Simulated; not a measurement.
## Hydrogen shift through a shuttle

Start structure (CH6N2O2, singlet), relaxed at PBE0-D4/def2-TZVP:

H1  (-0.369, -1.381, -0.070)
N2  (-0.412, -0.771, -0.879)
C3  (-0.107, 0.523, -0.658)
O4  (-0.407, 1.283, -1.737)
N5  (0.419, 0.924, 0.436)
H6  (0.343, -0.488, 1.622)
O7  (0.140, -1.416, 1.879)
H8  (-1.035, -0.986, -1.635)
H9  (-0.184, 2.198, -1.545)
H10  (0.634, 1.912, 0.445)
H11  (0.978, -1.799, 2.143)
(Å)

The step: CH₄N₂O ([NH][C]([NH2])[OH]) + H₂O → CH₄N₂O ([NH][C]([NH2])[OH]) + H₂O; bonds formed: H1–O7, N5–H6; bonds broken: H1–N2, H6–O7. Basis: def2-TZVPP and def2-QZVPP; cores frozen in the correlated methods. Extrapolation: Hartree–Fock as exp(−7.88 √X), correlation as X^−2.97. Energies below are by CCSD(T) at an estimated basis limit (MP2 extrapolated from triple and quadruple zeta, plus CCSD(T) − MP2 in triple zeta).

**Question.** What are the electronic barrier and the energy of the step, from the start structure to the end structure? (Judge from chemistry; the value comes from the calculation.)

**Answer.** Computed: Barrier 0.890 eV; step energy 0.047 eV (uphill); reverse barrier, their difference, 0.843 eV. Barrier and step energy count from the start structure, the reverse barrier from the end structure.

The saddle point: One imaginary mode of 1393i cm⁻¹.
| pair | start (Å) | saddle (Å) | end (Å) |
| --- | --- | --- | --- |
| H1–O7 | 2.01 | 1.31 | 0.98 |
| N5–H6 | 1.85 | 1.19 | 1.02 |
| H1–N2 | 1.01 | 1.20 | 1.84 |
| H6–O7 | 0.98 | 1.32 | 1.99 |

Zero-point energy (harmonic, PBE0-D4): ZPE is 2.418 eV at the start and 2.246 eV at the saddle, so the barrier goes from 0.890 to 0.719 eV.

The T1 diagnostic stays at or below 0.014.

Labels in which every atom is bracketed show which atoms are joined, not bond orders.

For scale, one of the runs: CCSD(T)/def2-TZVPP, 239 basis functions, launched by `dft run in.yaml --threads 4 --pin off --events-out ev --progress --plain --max-ram 9574MiB`. Hardware: 4 CPU threads of a Oxide Virtual Turin-like, shared host. Wall time 2.4 min; peak host memory 5 GiB.
